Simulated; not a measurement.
System: fcc Ni. Method: r²SCAN (PAW).

Numerical settings: plane-wave cutoff 500 eV, 36×36×36 k mesh, Fermi–Dirac smearing 0.1 eV, spin-polarised with parallel moments, scalar-relativistic PAW data made under PBE.

Cell (relaxed at this level):

```cif
data_Ni
_chemical_formula_sum 'Ni1'
_space_group_name_H-M_alt 'P 1'
_space_group_IT_number 1
_cell_length_a 2.45994
_cell_length_b 2.45994
_cell_length_c 2.45994
_cell_angle_alpha 60.000
_cell_angle_beta 60.000
_cell_angle_gamma 60.000
loop_
_space_group_symop_operation_xyz
  'x, y, z'
loop_
_atom_site_label
_atom_site_type_symbol
_atom_site_fract_x
_atom_site_fract_y
_atom_site_fract_z
_atom_site_occupancy
Ni1 Ni 0.00000 0.00000 0.00000 1
```

Task: Predict the magnetic moment per atom (the cell's total over its atoms).

Result: 
- magnetic moment per atom (the cell's total over its atoms) = 0.73 μB

The run finds no gap.

Note: the magnetic order was assumed, not searched for or taken from measurement.

Moments are spin moments.
